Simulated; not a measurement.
Steps of a relaxation of C3H5FO (`C=CC(O)F`) with RKS PBE0-D4/def2-TZVP.

```sh
$ dft run in.yaml --threads 4 --pin off --events-out ev --progress --plain --max-ram 10444MiB
```

```yaml
crystal:
  periodic: [false, false, false]
  atoms:
    - {symbol: C, position_ang: [-1.070802, -0.041936, -1.004812]}
    - {symbol: C, position_ang: [-0.579022, -0.448581, 0.176174]}
    - {symbol: C, position_ang: [0.839141, -0.188368, 0.626258]}
    - {symbol: O, position_ang: [1.493300, 0.796415, -0.084664]}
    - {symbol: F, position_ang: [0.783308, 0.134684, 1.991183]}
    - {symbol: H, position_ang: [-2.112927, -0.247509, -1.296319]}
    - {symbol: H, position_ang: [-0.436419, 0.498900, -1.727815]}
    - {symbol: H, position_ang: [-1.197785, -1.021769, 0.886915]}
    - {symbol: H, position_ang: [1.467485, -1.105519, 0.542134]}
    - {symbol: H, position_ang: [0.896822, 1.572582, -0.106154]}
basis:
  gaussian: {orbitals: def2-TZVP}
hamiltonian: {xc: pbe0, dispersion: d4}
relax: {f_tol: 0.005, max_steps: 150}
```

Positions (Å) and forces (eV/Å) along the path, 8 of 8 steps:

```xyz
10
step=1 energy=-7950.4528 eV
C    -1.071   -0.042   -1.005    0.234   -0.134    0.427
C    -0.579   -0.449    0.176   -0.377    0.115   -0.449
C     0.839   -0.188    0.626    0.112   -0.348   -0.131
O     1.493    0.796   -0.085   -0.714    0.268    0.406
F     0.783    0.135    1.991    0.078   -0.067   -0.541
H    -2.113   -0.248   -1.296    0.604    0.096    0.176
H    -0.436    0.499   -1.728   -0.386   -0.302    0.401
H    -1.198   -1.022    0.887    0.323    0.327   -0.375
H     1.467   -1.106    0.542   -0.342    0.545    0.118
H     0.897    1.573   -0.106    0.468   -0.499   -0.033
10
step=2 energy=-7950.4999 eV
C    -1.066   -0.043   -0.996    0.057   -0.042    0.044
C    -0.579   -0.445    0.171   -0.044    0.016   -0.063
C     0.833   -0.193    0.616    0.043   -0.039    0.022
O     1.488    0.795   -0.078   -0.275    0.041    0.142
F     0.780    0.129    1.973    0.028   -0.034   -0.163
H    -2.091   -0.260   -1.288    0.146    0.064    0.058
H    -0.444    0.497   -1.710   -0.109   -0.097    0.086
H    -1.194   -1.003    0.878    0.107    0.063   -0.106
H     1.456   -1.096    0.540   -0.118    0.159    0.012
H     0.901    1.566   -0.103    0.167   -0.130   -0.030
10
step=3 energy=-7950.5020 eV
C    -1.060   -0.052   -0.998   -0.054    0.072   -0.009
C    -0.576   -0.448    0.167    0.041   -0.007    0.034
C     0.829   -0.190    0.615    0.058   -0.024    0.009
O     1.481    0.801   -0.069   -0.031   -0.045    0.023
F     0.776    0.126    1.970   -0.024   -0.011   -0.021
H    -2.094   -0.229   -1.267    0.018   -0.081   -0.042
H    -0.440    0.465   -1.721    0.001    0.051   -0.011
H    -1.184   -1.008    0.868   -0.039    0.032    0.052
H     1.451   -1.086    0.537    0.035   -0.032   -0.007
H     0.901    1.570   -0.099   -0.004    0.046   -0.028
10
step=4 energy=-7950.5045 eV
C    -1.063   -0.045   -0.995   -0.021   -0.016   -0.018
C    -0.577   -0.444    0.169    0.015   -0.002    0.008
C     0.829   -0.192    0.615    0.005    0.034    0.020
O     1.483    0.797   -0.071   -0.012   -0.022    0.016
F     0.777    0.124    1.970    0.001   -0.008    0.002
H    -2.087   -0.254   -1.279    0.008    0.010    0.002
H    -0.446    0.485   -1.713    0.001    0.010   -0.015
H    -1.188   -1.000    0.873   -0.012   -0.012    0.013
H     1.450   -1.090    0.536    0.011   -0.022   -0.010
H     0.905    1.567   -0.102    0.005    0.028   -0.019
10
step=5 energy=-7950.5046 eV
C    -1.063   -0.046   -0.996   -0.003   -0.001    0.004
C    -0.577   -0.444    0.169    0.002    0.002   -0.001
C     0.829   -0.191    0.616    0.008    0.011    0.010
O     1.484    0.797   -0.070   -0.019   -0.008    0.016
F     0.777    0.124    1.971    0.001   -0.006   -0.005
H    -2.088   -0.254   -1.279    0.002    0.001   -0.001
H    -0.447    0.486   -1.714   -0.002   -0.001   -0.006
H    -1.188   -1.000    0.873   -0.002   -0.003    0.002
H     1.450   -1.090    0.536    0.002   -0.005   -0.005
H     0.906    1.568   -0.104    0.010    0.009   -0.013
10
step=6 energy=-7950.5046 eV
C    -1.063   -0.047   -0.996    0.011   -0.002    0.007
C    -0.577   -0.444    0.169   -0.005    0.003   -0.003
C     0.829   -0.191    0.617    0.005   -0.005   -0.001
O     1.484    0.797   -0.069   -0.009    0.003    0.009
F     0.777    0.122    1.972    0.001   -0.002   -0.003
H    -2.088   -0.255   -1.279   -0.005   -0.002   -0.001
H    -0.448    0.485   -1.715   -0.002    0.000    0.002
H    -1.188   -1.000    0.873    0.001    0.003   -0.003
H     1.449   -1.090    0.535   -0.002    0.004   -0.001
H     0.908    1.570   -0.105    0.005   -0.003   -0.005
10
step=7 energy=-7950.5046 eV
C    -1.062   -0.047   -0.996   -0.003    0.003    0.000
C    -0.578   -0.443    0.170    0.003   -0.004    0.000
C     0.829   -0.191    0.616   -0.006    0.004    0.003
O     1.483    0.798   -0.068   -0.006    0.005    0.003
F     0.778    0.120    1.972    0.001   -0.002    0.003
H    -2.087   -0.255   -1.280   -0.003   -0.002    0.001
H    -0.447    0.483   -1.715    0.002    0.000   -0.003
H    -1.189   -0.998    0.875    0.004    0.004   -0.003
H     1.449   -1.089    0.533    0.003   -0.004   -0.001
H     0.906    1.571   -0.104    0.005   -0.005   -0.004
10
step=8 energy=-7950.5047 eV
C    -1.062   -0.047   -0.996   -0.001    0.002   -0.001
C    -0.578   -0.443    0.170    0.002    0.000    0.002
C     0.829   -0.191    0.617   -0.004   -0.001   -0.002
O     1.483    0.798   -0.067    0.002    0.004    0.001
F     0.778    0.119    1.972    0.000   -0.001    0.002
H    -2.087   -0.255   -1.279   -0.001   -0.001    0.001
H    -0.447    0.483   -1.716    0.001    0.000   -0.001
H    -1.189   -0.998    0.875    0.001    0.001   -0.001
H     1.449   -1.089    0.533    0.001   -0.001    0.000
H     0.907    1.571   -0.105   -0.001   -0.004   -0.001
```

Run time 18 s (4 threads of an Arm Neoverse V2 on a shared host); peak host memory 0.41 GiB.
